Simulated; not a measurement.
Input file for the program: R-B3LYP/def2-TZVPPD on PH3 (SMILES P) with ghost functions, monomers drawn apart or pushed together. Files ending in .json are basis or fitting sets from the Basis Set Exchange.

Input:
```yaml
crystal:
  periodic: [false, false, false]
  atoms:
    - {symbol: P, position_ang: [0.11014149, -0.29786893, 0.05658711]}
    - {symbol: H, position_ang: [1.35459819, -0.92604765, 0.31148296]}
    - {symbol: H, position_ang: [0.32097764, -0.24325078, -1.34628937]}
    - {symbol: H, position_ang: [0.62145483, 1.00530653, 0.27668708]}
basis:
  gaussian:
    orbitals: def2-TZVPPD.json
    ghost_atoms:
      - {symbol: Si, position_ang: [-0.91361905, -0.71889476, 4.72769962]}
      - {symbol: Cl, position_ang: [0.91390216, 0.06554263, 4.15239192]}
      - {symbol: H, position_ang: [-1.61536329, 0.29852387, 5.53452857]}
      - {symbol: H, position_ang: [-0.65925970, -1.92881195, 5.53394476]}
      - {symbol: H, position_ang: [-1.68219760, -1.04863932, 3.51418344]}
hamiltonian:
  xc: {name: B3LYP}
scf: {lower_state_search: off}
```

Program output:

```
WARN dft: RAYON_NUM_THREADS=1 ignored (pool sized by the plan → 1); use --threads N
Functional definition: B3LYP
these checks for a lower state are left out or cut short: stability, starts, cluster_reference, orbital_swaps, neighbouring_geometries, increment
integrals: 0.19 GiB planned
1293 factors; their error is unknown
mean field: 1.31 GiB planned
mean field evaluation 1: about -9337.7881 eV, gradient 1.3e1 eV
mean field evaluation 2: about -9338.0688 eV, gradient 1.0e1 eV
mean field evaluation 4: about -9338.3358 eV, gradient 3.6e-1 eV
mean field evaluation 8: about -9338.3443 eV, gradient 3.9e-3 eV
mean field -9338.34431308 eV, -343.1778237485 hartree, gradient 6.2e-6 eV, S^2 0.000000; 0 other end points of the search recorded, 0 dependent functions left out
reference -9338.34453705 eV, -343.1778319794 hartree; 9, 9 occupied and 240, 240 virtual orbitals, 1293 factors
Total energy: -9338.34453705 eV, -343.1778319794 hartree
Checks for a lower state left out: stability, starts, cluster_reference, orbital_swaps, neighbouring_geometries, increment
```

The calculation finished and met its thresholds.

Cost: around 2.3 core-seconds (rough).
